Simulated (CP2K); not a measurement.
# C4H6F (SMILES [CH2][C@@H]1C[C@H]1F): AM1

Aim: the vertical ionisation energy of C4H6F at AM1, from 2 runs. 

Program for the calculation: CP2K 2026.2.

## 1. The molecule

C4H6F: 11 atoms, total charge 0, spin state doublet. As SMILES, `[CH2][C@@H]1C[C@H]1F`. Geometry: relaxed at GFN2-xTB. This is one conformer, not always the lowest.

Bond lengths: C1–C2 1.430 Å, C2–C3 1.532 Å, C2–C4 1.529 Å, C3–C4 1.482 Å, C4–F5 1.361 Å, C1–H6 1.072 Å, C1–H7 1.071 Å, C2–H8 1.083 Å, C3–H9 1.078 Å, C3–H10 1.079 Å, C4–H11 1.082 Å. Some angles: C1–C2–C3 121.4°, C1–C2–C4 120.7°, C3–C2–C4 57.9°, C2–C3–C4 60.9°, C2–C4–C3 61.2°, C2–C4–F5 117.2°, C3–C4–F5 118.2°, C1–C2–H8 115.7°, C3–C2–H8 115.0°, C4–C2–H8 113.8°.

## 2. Energy and forces at AM1

molecule.xyz reads:

```xyz
11

C     -1.504120     0.569770     0.025740
C     -0.436670    -0.381130     0.061540
C      0.895620    -0.060280     0.746230
C      0.847800    -0.141650    -0.732330
F      1.416990    -1.220920    -1.335310
H     -1.295940     1.621170     0.006940
H     -2.525500     0.247910     0.007090
H     -0.734800    -1.421500     0.106170
H      1.009300     0.914630     1.192990
H      1.379710    -0.865030     1.276830
H      0.947620     0.737010    -1.355880
```

job.inp reads:

```
&GLOBAL
   PROJECT job
   RUN_TYPE ENERGY_FORCE
   PRINT_LEVEL MEDIUM
&END GLOBAL

&FORCE_EVAL
   METHOD QS
   &DFT
      MULTIPLICITY 2
      LSD T
      &QS
         METHOD AM1
         EPS_DEFAULT 1.0E-10
         &SE
            &COULOMB
               CUTOFF [angstrom] 50
               RC_RANGE [angstrom] 0
            &END COULOMB
            &EXCHANGE
               CUTOFF [angstrom] 50
               RC_RANGE [angstrom] 0
            &END EXCHANGE
         &END SE
      &END QS
      &POISSON
         PERIODIC NONE
         POISSON_SOLVER ANALYTIC
      &END POISSON
      ! self-consistent field
      &SCF
         SCF_GUESS ATOMIC
         EPS_SCF 1.0E-06
         MAX_SCF 100
         ADDED_MOS 8
         &DIAGONALIZATION
            ALGORITHM STANDARD
         &END DIAGONALIZATION
         &MIXING
            METHOD DIRECT_P_MIXING
            ALPHA 0.4
         &END MIXING
      &END SCF
      ! extra output
      &PRINT
         &MOMENTS
            PERIODIC F
            REFERENCE COM
            MAX_MOMENT 1
         &END MOMENTS
         &MO ON
            ENERGIES T
            OCCUPATION_NUMBERS T
            NDIGITS 6
            &EACH
               QS_SCF 0
            &END EACH
            ADD_LAST NUMERIC
         &END MO
         &HIRSHFELD OFF
         &END HIRSHFELD
      &END PRINT
   &END DFT
   ! atoms, cell and kinds
   &SUBSYS
      &CELL
         ABC 11.9 11 10.6
         PERIODIC NONE
      &END CELL
      &TOPOLOGY
         COORD_FILE_NAME molecule.xyz
         COORD_FILE_FORMAT XYZ
         &CENTER_COORDINATES
         &END CENTER_COORDINATES
      &END TOPOLOGY
   &END SUBSYS
   ! extra output
   &PRINT
      &FORCES ON
      &END FORCES
   &END PRINT
&END FORCE_EVAL
```

The run is started by

```console
$ OMP_NUM_THREADS=1 cp2k.psmp -i job.inp > job.out 2>&1
```

The program printed, shortened:

```text
CP2K| version string:                                       CP2K version 2026.2
[...]
 GLOBAL| Method name                                                        CP2K
[...]
 GLOBAL| Run type                                                   ENERGY_FORCE
[...]
                             - Atoms:                                         11
[...]
                             - Spherical basis functions:                     26
[...]
 Number of electrons:                                                         15
[...]
     1 P_Mix/Diag. 0.40E+00    0.0     0.38857248       -31.7335677847 -3.17E+01
[...]
    19 DIIS/Diag.  0.37E-06    0.0     0.00000071       -39.6155430219 -1.41E-11
  *** SCF run converged in    19 steps ***
  Core-core repulsion energy [eV]:                           2210.16067536021774
  Core Hamiltonian energy [eV]:                             -1723.01406676139072
  Two-electron integral energy [eV]:                        -3130.28071290893786
  Electronic energy [eV]:                                   -3288.15442321585988
  Total energy [eV]:                                        -1077.99374785564214
  Atomic reference energy [eV]:                              1077.94957188996887
  Heat of formation [kcal/mol]:                                -1.01872205014081
[...]
 SE_DIPOLE| Moment [Debye]          0.41572958      -1.09679689      -0.71985041
 SE_DIPOLE| Derivative [a.u.]       0.00000000       0.00000000       0.00000000
 ENERGY| Total FORCE_EVAL ( QS ) energy [hartree]            -39.615543021932744
 FORCES| Atomic forces [hartree/bohr]
 FORCES|   Atom     x               y               z               |f|
 FORCES|      1  9.12861224E-03 -3.77243310E-03  2.04879509E-04   9.87951358E-03
 FORCES|      2  1.24540058E-02  9.45485129E-03  4.35807422E-03   1.62323530E-02
 FORCES|      3 -1.83911503E-02  1.40526204E-03 -1.22902257E-03   1.84856611E-02
 FORCES|      4 -1.25007786E-03 -1.02800752E-02 -1.12828922E-02   1.53149045E-02
 FORCES|      5  5.83469061E-03 -9.20192813E-03 -8.06032048E-03   1.35531495E-02
 FORCES|      6  2.78226970E-03  1.46859420E-02 -1.71938689E-05   1.49471808E-02
 FORCES|      7 -1.39925472E-02 -5.24045678E-03 -9.56569214E-05   1.49419849E-02
 FORCES|      8 -9.25554182E-03 -1.85820217E-02  2.52558000E-03   2.09125593E-02
 FORCES|      9  3.24948692E-03  1.57858324E-02  1.04052762E-02   1.91838850E-02
 FORCES|     10  8.62858108E-03 -1.24089549E-02  1.27223079E-02   1.97558015E-02
 FORCES|     11  8.11670827E-04  1.81539821E-02 -9.53103171E-03   2.05199035E-02
 FORCES| Sum    -7.77156117E-16  2.39391840E-16  1.69309011E-15
 FORCES| Total atomic force                                       1.87825297E-15
[...]
```

Wall time 0.53 s (1 thread of Arm Neoverse N1, shared host); peak memory 0.14 GiB.

## 3. The singlet cation at the same level

molecule.xyz is that of step 2.

molecule.inp reads:

```
&GLOBAL
 PROJECT molecule
 RUN_TYPE ENERGY_FORCE
 PRINT_LEVEL MEDIUM
&END
&FORCE_EVAL
 METHOD Quickstep
 &DFT
  CHARGE 1
  ! Quickstep
  &QS
   METHOD AM1
   EPS_DEFAULT 1.0E-10
   &SE
    &COULOMB
     CUTOFF [angstrom] 50
     RC_RANGE [angstrom] 0
    &END
    &EXCHANGE
     CUTOFF [angstrom] 50
     RC_RANGE [angstrom] 0
    &END
   &END
  &END
  ! isolated system
  &POISSON
   PERIODIC NONE
   POISSON_SOLVER ANALYTIC
  &END
  &SCF
   SCF_GUESS ATOMIC
   EPS_SCF 1.0E-06
   MAX_SCF 80
   ADDED_MOS 4
   &DIAGONALIZATION
    ALGORITHM STANDARD
   &END
   &MIXING
    METHOD DIRECT_P_MIXING
    ALPHA 0.4
   &END
  &END
  &PRINT
   &MOMENTS
    PERIODIC F
    REFERENCE COM
    MAX_MOMENT 1
   &END
   &MO ON
    ENERGIES T
    OCCUPATION_NUMBERS T
    NDIGITS 6
    &EACH
     QS_SCF 0
    &END
    ADD_LAST NUMERIC
   &END
   &HIRSHFELD OFF
   &END
  &END
 &END
 ! atoms, cell and kinds
 &SUBSYS
  &CELL
   ABC 11.9 11 10.6
   PERIODIC NONE
  &END
  &TOPOLOGY
   COORD_FILE_NAME molecule.xyz
   COORD_FILE_FORMAT XYZ
   &CENTER_COORDINATES
   &END
  &END
 &END
 ! extra output
 &PRINT
  &FORCES ON
  &END
 &END
&END
```

The run is started by

```console
$ OMP_NUM_THREADS=1 cp2k.psmp -i molecule.inp > molecule.out 2>&1
```

The program printed, shortened:

```text
CP2K| version string:                                       CP2K version 2026.2
[...]
 GLOBAL| Method name                                                        CP2K
[...]
 GLOBAL| Run type                                                   ENERGY_FORCE
[...]
                             - Atoms:                                         11
[...]
                             - Spherical basis functions:                     26
[...]
 Number of electrons:                                                         28
[...]
     1 P_Mix/Diag. 0.40E+00    0.0     0.75879126       -31.2537213390 -3.13E+01
[...]
    18 DIIS/Diag.  0.13E-06    0.0     0.00000029       -39.2974468077 -6.70E-12
  *** SCF run converged in    18 steps ***
  Core-core repulsion energy [eV]:                           2210.16067536021774
  Core Hamiltonian energy [eV]:                             -1689.60265777398467
  Two-electron integral energy [eV]:                        -3179.79185450738350
  Electronic energy [eV]:                                   -3279.49858502767620
  Total energy [eV]:                                        -1069.33790966745892
  Atomic reference energy [eV]:                              1077.94957188996887
  Heat of formation [kcal/mol]:                               198.58966432857096
[...]
 SE_DIPOLE| Moment [Debye]          4.82241494      -3.78188884      -1.99405277
 SE_DIPOLE| Derivative [a.u.]       0.00000000       0.00000000       0.00000000
 ENERGY| Total FORCE_EVAL ( QS ) energy [hartree]            -39.297446807719751
[...]
```

It took 0.49 s on 1 thread of Arm Neoverse N1, shared host; peak memory 0.14 GiB.

## 4. Results

At AM1:

| quantity | value |
| --- | --- |
| doublet C4H6F: total energy | -39.61554 Eh |
| doublet C4H6F: dipole moment | 1.38 D |
| doublet C4H6F: HOMO energy (highest over α and β) | -9.20 eV |
| doublet C4H6F: LUMO energy (lowest over α and β) | 0.58 eV |
| doublet C4H6F: heat of formation at this unrelaxed shape | -1.0 kcal/mol |
| doublet C4H6F: largest force on an atom | 1.075 eV/Å |
| singlet cation: total energy | -39.29745 Eh |
| singlet cation: HOMO energy | -16.97 eV |
| singlet cation: LUMO energy | -7.95 eV |
| singlet cation: HOMO–LUMO gap | 9.03 eV |
| singlet cation: heat of formation at this unrelaxed shape | 198.6 kcal/mol |
| singlet cation: largest force on an atom | 3.445 eV/Å |
| vertical ionisation energy (to the singlet cation) | 8.656 eV |

In words: The vertical ionisation energy comes to 8.66 eV (200 kcal/mol). The largest force (doublet C4H6F) is 1.08 eV/Å: the shape isn't a stationary point for this species at this level. Only the singlet of the ionised species was computed; a triplet could lie lower.
